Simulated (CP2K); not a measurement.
**CH2F2N (SMILES N[C](F)F) at MNDO**

Aim: the energy difference between two shapes of CH2F2N at MNDO, from 2 runs. 

Program for the calculation: CP2K 2026.2.

3 further runs of the same task are left out: 3 set aside as unsound or not needed.

### Step 1. The structure to begin with

CH2F2N has 6 atoms, charge 0, and is taken as a doublet. As SMILES, `N[C](F)F`. The coordinates come from a GFN2-xTB relaxation. This is one conformer, not always the lowest.

Bond lengths: N1–C2 1.374 Å, C2–F3 1.353 Å, C2–F4 1.350 Å, N1–H5 1.011 Å, N1–H6 1.009 Å. Angles: N1–C2–F3 116.0°, N1–C2–F4 115.5°, F3–C2–F4 109.4°, C2–N1–H5 116.4°, C2–N1–H6 115.8°, H5–N1–H6 115.4°.

### Step 2. Energy and forces at MNDO

job.inp

```
&GLOBAL
  PROJECT_NAME job
  RUN_TYPE ENERGY_FORCE
  PRINT_LEVEL MEDIUM
&END GLOBAL

&FORCE_EVAL
  METHOD QUICKSTEP
  &DFT
    CHARGE 0
    MULTIPLICITY 2
    SPIN_POLARIZED T
    &QS
      METHOD MNDO
      EPS_DEFAULT 1.0E-10
      &SE
        &COULOMB
          CUTOFF [angstrom] 50
          RC_RANGE [angstrom] 0
        &END COULOMB
        &EXCHANGE
          CUTOFF [angstrom] 50
          RC_RANGE [angstrom] 0
        &END EXCHANGE
      &END SE
    &END QS
    &POISSON
      PERIODIC NONE
      POISSON_SOLVER ANALYTIC
    &END POISSON
    &SCF
      SCF_GUESS ATOMIC
      EPS_SCF 1.0E-07
      MAX_SCF 150
      ADDED_MOS 8
      &DIAGONALIZATION
        ALGORITHM STANDARD
      &END DIAGONALIZATION
      &MIXING
        METHOD DIRECT_P_MIXING
        ALPHA 0.4
      &END MIXING
    &END SCF
    &PRINT
      &MOMENTS
        PERIODIC F
        REFERENCE COM
        MAX_MOMENT 1
      &END MOMENTS
      &MO ON
        ENERGIES T
        OCCUPATION_NUMBERS T
        NDIGITS 6
        &EACH
          QS_SCF 0
        &END EACH
        ADD_LAST NUMERIC
      &END MO
      &HIRSHFELD OFF
      &END HIRSHFELD
    &END PRINT
  &END DFT
  &SUBSYS
    &CELL
      ABC [angstrom] 12.9 14.7 14.3
      PERIODIC NONE
    &END CELL
    &COORD
      UNIT bohr
      N     -0.1052011     1.4460373     0.3066459
      C     -0.8126956    -1.0316582    -0.0145698
      F      0.3008444    -2.7282543     1.5422055
      F     -0.7260706    -1.8981921    -2.4131236
      H      0.3928552     2.3993664    -1.2729195
      H      0.9502677     1.8127198     1.8517804
    &END COORD
    &TOPOLOGY
      &CENTER_COORDINATES
      &END CENTER_COORDINATES
    &END TOPOLOGY
  &END SUBSYS
  &PRINT
    &FORCES ON
    &END FORCES
  &END PRINT
&END FORCE_EVAL
```

Run with:

```console
$ OMP_NUM_THREADS=1 cp2k.psmp -i job.inp -o job.out
```

Output:

```text
CP2K| version string:                                       CP2K version 2026.2
[...]
 GLOBAL| Method name                                                        CP2K
[...]
 GLOBAL| Run type                                                   ENERGY_FORCE
[...]
 *** WARNING in qs_environment.F:2191 :: More ADDED_MOs requested for beta ***
 *** spin than available.                                                  ***
 *** WARNING in qs_environment.F:2210 :: More added MOs requested than     ***
 *** available. The full set of unoccupied MOs will be used. Use           ***
 *** 'ADDED_MOS -1' to always use all available MOs and to get rid of this ***
[...]
                             - Atoms:                                          6
[...]
                             - Spherical basis functions:                     18
[...]
 Number of electrons:                                                         13
[...]
     1 P_Mix/Diag. 0.40E+00    0.0     0.34450646       -43.4726109871 -4.35E+01
[...]
    22 DIIS/Diag.  0.47E-07    0.0     0.00000006       -48.5943446983 -2.13E-14
  *** SCF run converged in    22 steps ***
  Core-core repulsion energy [eV]:                           1676.22708804289664
  Core Hamiltonian energy [eV]:                             -2213.63951872139432
  Two-electron integral energy [eV]:                        -1569.81387233131727
  Electronic energy [eV]:                                   -2998.54645488705273
  Total energy [eV]:                                        -1322.31936684415609
  Atomic reference energy [eV]:                              1318.71456406565972
  Heat of formation [kcal/mol]:                               -83.12873348435076
[...]
 SE_DIPOLE| Moment [Debye]         -1.22544076      -2.18224222      -0.21426489
 SE_DIPOLE| Derivative [a.u.]       0.00000000       0.00000000       0.00000000
 ENERGY| Total FORCE_EVAL ( QS ) energy [hartree]            -48.594344698333217
 FORCES| Atomic forces [hartree/bohr]
 FORCES|   Atom     x               y               z               |f|
 FORCES|      1  2.05508717E-03  3.01567139E-02  5.95848383E-03   3.08083480E-02
 FORCES|      2  4.20947177E-02 -6.54937548E-02 -2.35487179E-02   8.13384245E-02
 FORCES|      3 -2.80356177E-02  2.04114274E-02 -1.92028665E-02   3.96405387E-02
 FORCES|      4 -1.35436329E-02  7.44307341E-03  3.38461084E-02   3.72073700E-02
 FORCES|      5 -1.29819441E-04  1.60667929E-03  1.04977723E-02   1.06208048E-02
 FORCES|      6 -2.44073477E-03  5.87586081E-03 -7.55078009E-03   9.87406737E-03
 FORCES| Sum    -4.30211422E-16  1.66533454E-16 -6.10622664E-16
 FORCES| Total atomic force                                       7.65294255E-16
[...]
```

Run time: 0.26 s. Hardware: 1 thread of Arm Neoverse V2, shared host.

### Step 3. The distorted shape

run.inp

```
&GLOBAL
  PROJECT_NAME run
  RUN_TYPE ENERGY_FORCE
  PRINT_LEVEL MEDIUM
&END

&FORCE_EVAL
  METHOD QS
  &DFT
    MULTIPLICITY 2
    LSD T
    # Quickstep
    &QS
      METHOD MNDO
      EPS_DEFAULT 1.0E-10
      &SE
        &COULOMB
          CUTOFF [angstrom] 50
          RC_RANGE [angstrom] 0
        &END
        &EXCHANGE
          CUTOFF [angstrom] 50
          RC_RANGE [angstrom] 0
        &END
      &END
    &END
    &POISSON
      PERIODIC NONE
      POISSON_SOLVER ANALYTIC
    &END
    # self-consistent field
    &SCF
      SCF_GUESS ATOMIC
      EPS_SCF 1.0E-07
      MAX_SCF 150
      ADDED_MOS 8
      &DIAGONALIZATION
        ALGORITHM STANDARD
      &END
      &MIXING
        METHOD DIRECT_P_MIXING
        ALPHA 0.4
      &END
    &END
    # extra output
    &PRINT
      &MOMENTS
        PERIODIC F
        REFERENCE COM
        MAX_MOMENT 1
      &END
      &MO ON
        ENERGIES T
        OCCUPATION_NUMBERS T
        NDIGITS 6
        &EACH
          QS_SCF 0
        &END
        ADD_LAST NUMERIC
      &END
      &HIRSHFELD OFF
      &END
    &END
  &END
  &SUBSYS
    &CELL
      ABC 13 14.7 14
      PERIODIC NONE
    &END
    &COORD
      UNIT bohr
      N      0.0521678     1.4013642     0.5698148
      C     -0.7697062    -1.2347792     0.0536229
      F      0.4265225    -2.7473916     1.4466912
      F     -0.4449492    -2.0150830    -2.2882996
      H      0.4919940     2.4153988    -1.5094074
      H      1.1687748     1.8610798     1.4535471
    &END
    &TOPOLOGY
      &CENTER_COORDINATES
      &END
    &END
  &END
  # extra output
  &PRINT
    &FORCES ON
    &END
  &END
&END
```

Run with:

```console
$ OMP_NUM_THREADS=1 cp2k.psmp run.inp > run.out
```

Output:

```text
CP2K| version string:                                       CP2K version 2026.2
[...]
 GLOBAL| Method name                                                        CP2K
[...]
 GLOBAL| Run type                                                   ENERGY_FORCE
[...]
 *** WARNING in qs_environment.F:2191 :: More ADDED_MOs requested for beta ***
 *** spin than available.                                                  ***
 *** WARNING in qs_environment.F:2210 :: More added MOs requested than     ***
 *** available. The full set of unoccupied MOs will be used. Use           ***
 *** 'ADDED_MOS -1' to always use all available MOs and to get rid of this ***
[...]
                             - Atoms:                                          6
[...]
                             - Spherical basis functions:                     18
[...]
 Number of electrons:                                                         13
[...]
     1 P_Mix/Diag. 0.40E+00    0.0     0.39638505       -43.3144067703 -4.33E+01
[...]
    22 DIIS/Diag.  0.58E-07    0.0     0.00000009       -48.4919493440  1.42E-14
  *** SCF run converged in    22 steps ***
  Core-core repulsion energy [eV]:                           1703.52884192531224
  Core Hamiltonian energy [eV]:                             -2211.47005083044360
  Two-electron integral energy [eV]:                        -1623.18367729673105
  Electronic energy [eV]:                                   -3023.06188947880946
  Total energy [eV]:                                        -1319.53304755349700
  Atomic reference energy [eV]:                              1318.71456406565972
  Heat of formation [kcal/mol]:                               -18.87467911632872
[...]
 SE_DIPOLE| Moment [Debye]         -0.95725399      -1.16940880       0.16252401
 SE_DIPOLE| Derivative [a.u.]       0.00000000       0.00000000       0.00000000
 ENERGY| Total FORCE_EVAL ( QS ) energy [hartree]            -48.491949344045302
 FORCES| Atomic forces [hartree/bohr]
 FORCES|   Atom     x               y               z               |f|
 FORCES|      1 -2.16933405E-01 -4.23087764E-02 -2.99251564E-01   3.72023700E-01
 FORCES|      2  3.68032767E-02  1.12021532E-01 -3.69466356E-02   1.23565200E-01
 FORCES|      3  3.32018292E-02 -8.69730582E-02  9.12039283E-02   1.30325864E-01
 FORCES|      4 -2.56782904E-02  5.50537082E-03 -2.86962555E-02   3.88993417E-02
 FORCES|      5 -2.62898144E-02 -4.72502479E-02  1.04076331E-01   1.17284368E-01
 FORCES|      6  1.98896404E-01  5.90051797E-02  1.69614195E-01   2.67974562E-01
 FORCES| Sum    -2.77555756E-17  8.88178420E-16  5.55111512E-16
 FORCES| Total atomic force                                       1.04775000E-15
[...]
```

It took 0.24 s on 1 thread of Arm Neoverse V2, shared host.

### Step 4. What came out

At MNDO:

| quantity | value |
| --- | --- |
| first shape: total energy | -48.59434 Eh |
| first shape: dipole moment | 2.51 D |
| first shape: HOMO energy (highest over α and β) | -10.29 eV |
| first shape: LUMO energy (lowest over α and β) | -0.05 eV |
| first shape: heat of formation at this unrelaxed shape | -83.1 kcal/mol |
| first shape: largest force on an atom | 4.183 eV/Å |
| distorted shape: total energy | -48.49195 Eh |
| distorted shape: dipole moment | 1.52 D |
| distorted shape: HOMO energy (highest over α and β) | -10.91 eV |
| distorted shape: LUMO energy (lowest over α and β) | -0.57 eV |
| distorted shape: heat of formation at this unrelaxed shape | -18.9 kcal/mol |
| distorted shape: largest force on an atom | 19.130 eV/Å |
| energy change with the atoms displaced | 2.786 eV |

**Reading.** With the atoms displaced the energy rises by 2.79 eV (269 kJ/mol). The first shape isn't relaxed at this level, so the change isn't measured from a minimum. The largest force (first shape) is 4.18 eV/Å: the shape isn't a stationary point for this species at this level.
